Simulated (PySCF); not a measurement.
Input for PySCF:
```python
from pyscf import gto, scf, mp

mol = gto.Mole()
mol.atom = '''
    C     1.171918   -0.138615    0.233356
    C    -0.343595   -0.311089    0.153983
    O    -1.030453    0.589011   -0.500555
    H     1.620847   -0.948775    0.801442
    H     1.595240   -0.123791   -0.768607
    H     1.411591    0.810166    0.708457
    H    -0.766361   -0.421270    1.188289
    H    -0.587636   -1.330189   -0.249177
'''
mol.basis = 'def2-sv(p)'
mol.charge = 0
mol.spin = 1
mol.verbose = 4
mol.build()

mf = scf.UHF(mol)
mf.kernel()

pt = mp.MP2(mf)
pt.kernel()
print('E(MP2) = %.10f' % pt.e_tot)
```

Q: What does this run give for the total energy, SCF-reference <S^2>, SCF-reference Mulliken (on the basis functions themselves) charges in atom order?

A: 
| Quantity | Value |
|---|---|
| total energy | -153.7254 Eh |
| SCF-reference <S^2> | 0.760 |
| SCF-reference Mulliken (on the basis functions themselves) charges in atom order | C1 -0.35, C2 -0.06, O3 -0.25, H4 0.12, H5 0.13, H6 0.13, H7 0.14, H8 0.14 |

These values belong to the state on which the SCF converged, which isn't shown to be the lowest.
